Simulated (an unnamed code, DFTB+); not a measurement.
# Strength of the C–S bond: C4H10S → C4H9 + HS

Species: C4H10S (1-butanethiol) `CCCCS`, singlet; C4H9 `[CH2]CCC`, doublet; HS, doublet. 

Shapes, held fixed at every level: PBE0-D4/def2-TZVP. Flexible molecules stand in one conformer, not always the lowest. Programs: unnamed code, DFTB+ 25.1. The zero-point and thermal change to 298 K, harmonic and unscaled (PBE0-D4/def2-TZVP), is -17.9 kJ/mol.

| level | kind | ΔH(298 K) (kJ/mol) |
| --- | --- | --- |
| DFTB2-D4 | semi-empirical | +364.7 |
| HF/def2-TZVPP | Hartree–Fock | +175.0 |
| B3LYP-D4/def2-TZVPP | global hybrid | +293.0 |
| BHLYP-D4/def2-TZVPP | global hybrid | +280.3 |
| PBE0-D4/def2-TZVPP | global hybrid | +307.7 |
| wB97X-V/def2-TZVPP | range-separated hybrid | +314.5 |
| MP2/def2-SVP | perturbation theory | +306.1 |
| CCSD/def2-SVP | coupled cluster or CI | +279.3 |
| MP2/def2-TZVPP | perturbation theory | +326.0 |

MP2/def2-TZVPP gives ΔH(298 K) = +326.0 kJ/mol; the levels span +175.0 to +364.7. The median of the levels is +306.1. Hartree–Fock misses the correlation of the pair that is broken and comes out low. No measured value is set beside it here. Open shells run unrestricted unless RO is named.
